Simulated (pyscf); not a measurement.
H₂C=C=CH₂ (SMILES C=C=C) + HBr (SMILES Br) → H₂C=C(CH₃)–Br (SMILES C=C(C)Br), an addition across a multiple bond or ene-type step (singlet surface; Br–H broken, C–H, Br–C formed). PySCF, gas phase, ωB97X-D3(BJ)/def2-SVP geometries. MP2 and CC: frozen core, UHF for open shells. ΔMP2 is the change of the MP2 total energy from the triple- to the quadruple-zeta basis. Energies in kcal/mol from the separated reactants.

Small-basis levels: PySCF, no dispersion term, spherical d functions. AM1 to PM7: differences of heats of formation from MOPAC. Cost: rough CPU time at the saddle relative to B3LYP/6-31G*+LANL2DZ, from one job on a shared machine.

```
level                             barrier  reaction energy        cost
--------------------------------  -------  ---------------  ----------
HF/STO-3G                            69.2            -67.1        0.05
BP86/6-31G*+LANL2DZ                  16.7            -35.7           1
B3LYP/STO-3G                         47.2            -60.6         0.7
B3LYP/3-21G                          26.0            -41.8         0.9
M06-2X/6-31G*+LANL2DZ                22.0            -41.8           2
B3LYP/def2-SVP                       32.7            -29.4           1
PM7                                  39.4            -29.0           –
CCSD(T)/def2-TZVPP + ΔMP2(QZVPP)     36.2            -33.1           –
```

Against the last row the barrier runs from -19.5 (BP86/6-31G*+LANL2DZ) to +33.0 kcal/mol (HF/STO-3G). CCSD(T)/def2-TZVPP + ΔMP2(QZVPP) has limits of its own. On the product side the descent ends near the top of the methyl group's rotation (a methyl hydrogen eclipses C–Br), not in a second stable conformer, 2.5 kcal/mol over the lowest minimum found and 66.6 kcal/mol under the saddle at ωB97X-D3(BJ). At ωB97X-D3(BJ) the barrier from the zero used here is 32.8 kcal/mol. The same reactants have a lower exit, to HC≡C–CH₃ + HBr (barrier +28.3 kcal/mol at ωB97M-D3(BJ), against +33.4 kcal/mol here). This is the saddle that the search found; another between the same sides may lie lower. The CCSD(T) − MP2 part came from the unnamed code, without density fitting, on the same reference. The frozen core leaves the outer d or s,p core shells of the metals and heavy elements correlated in the MP2 and CC values, and def2-TZVPP describes them poorly, which can shift differences by a few kcal/mol. In the def2 sets elements up to Kr have no core potential.
